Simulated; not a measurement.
Input file:

```yaml
crystal:
  periodic: [false, false, false]
  atoms:
    - {symbol: Al, position_ang: [0.000000, 0.000000, 0.000000]}
    - {symbol: P, position_ang: [0.000000, 0.000000, 2.380600]}
basis:
  gaussian: {orbitals: def2-mTZVP}
total_charge: 1
magnetization: {spin_polarized: false, initial_magnetization: 3}
correlation: {method: fic_nevpt4_sd, electrons: valence, active_space: {window: {electrons: 5, orbitals: 4}, states: [{multiplicity: 4, weights: [0.5, 1]}]}}
```

```sh
$ dft run in.yaml --threads 1 --pin off --events-out ev --progress --plain --max-ram 2393MiB
```

Log:

```
630 factors; integrals over basis functions are off by at most 1.2e-7 eV
mean field evaluation 1: about -15846.0946 eV, gradient 9.9e0 eV
mean field evaluation 2: about -15846.1386 eV, gradient 9.9e0 eV
mean field evaluation 4: about -15846.9011 eV, gradient 1.2e0 eV
mean field evaluation 8: about -15846.9257 eV, gradient 2.0e-1 eV
mean field evaluation 16: about -15846.9329 eV, gradient 2.9e-6 eV
mean field -15846.93294127 eV, -582.3640441548 hartree, gradient 3.4e-6 eV, S^2 3.750000; 2 other end points of the search recorded, 0 dependent functions left out
reference -15846.93294127 eV, -582.3640441548 hartree; 15, 12 occupied and 29, 32 virtual orbitals, 630 factors
state -15846.88826480 eV, -582.3624023249 hartree
state -15842.92063381 eV, -582.2165945751 hartree
state -15846.88826480 eV, -582.3624023249 hartree; corrected -15850.45539795 eV, -582.4934920503 hartree
state -15842.92063381 eV, -582.2165945751 hartree; corrected -15847.04881247 eV, -582.3683023427 hartree
Total energy: -15848.18434096 eV, -582.4100322452 hartree
```

Natural occupations, averaged over the states: 1.6667 1.3333 1.0000 1.0000.

The total printed last is the weighted mean of the 2 states, 2.271 eV above the lowest of them, and is no single state's energy. Before any correction even the lowest state lies above the reference determinant, by 0.04 eV, so the averaged orbitals or the space serve it badly.

Ran on 1 thread of Arm Neoverse V1, shared host: 1.1 s wall, 0.15 GiB peak host memory.
